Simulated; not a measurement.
Job for the program: R-revPBE/def2-TZVPPD on Si2H6 (SMILES [SiH3][SiH3]). Files ending in .json are basis or fitting sets from the Basis Set Exchange.

Input:
```yaml
crystal:
  periodic: [false, false, false]
  atoms:
    - {symbol: Si, position_ang: [0.42964018, -1.20150880, 3.66149632]}
    - {symbol: Si, position_ang: [-0.22154793, 0.95447613, 4.31781955]}
    - {symbol: H, position_ang: [1.67943635, -1.14122955, 2.87008223]}
    - {symbol: H, position_ang: [-0.63813334, -1.83724843, 2.85678018]}
    - {symbol: H, position_ang: [0.66682990, -2.01466324, 4.87934223]}
    - {symbol: H, position_ang: [-1.47191148, 0.91233028, 5.11282893]}
    - {symbol: H, position_ang: [-0.47800172, 1.81949685, 3.13303200]}
    - {symbol: H, position_ang: [0.83961366, 1.60802353, 5.12039142]}
basis:
  gaussian:
    orbitals: def2-TZVPPD.json
hamiltonian:
  xc: {name: revPBE}
scf: {lower_state_search: off}
```

It printed:

```
WARN dft: RAYON_NUM_THREADS=1 ignored (pool sized by the plan → 1); use --threads N
Functional definition: revPBE
these checks for a lower state are left out or cut short: stability, starts, cluster_reference, orbital_swaps, neighbouring_geometries, increment
integrals: 0.10 GiB planned
964 factors; their error is unknown
mean field: 0.76 GiB planned
mean field evaluation 1: about -15848.5790 eV, gradient 1.7e1 eV
mean field evaluation 2: about -15849.5386 eV, gradient 9.0e0 eV
mean field evaluation 4: about -15849.8464 eV, gradient 4.8e-1 eV
mean field evaluation 8: about -15849.8164 eV, gradient 3.7e-1 eV
mean field evaluation 16: about -15849.8166 eV, gradient 7.1e-6 eV
mean field -15849.81661124 eV, -582.4700170714 hartree, gradient 1.7e-6 eV, S^2 0.000000; 0 other end points of the search recorded, 0 dependent functions left out
reference -15849.81667049 eV, -582.4700192490 hartree; 17, 17 occupied and 181, 181 virtual orbitals, 964 factors
Total energy: -15849.81667049 eV, -582.4700192490 hartree
Checks for a lower state left out: stability, starts, cluster_reference, orbital_swaps, neighbouring_geometries, increment
```

The calculation finished and met its thresholds.

Cost: around 1.7 core-seconds (rough).
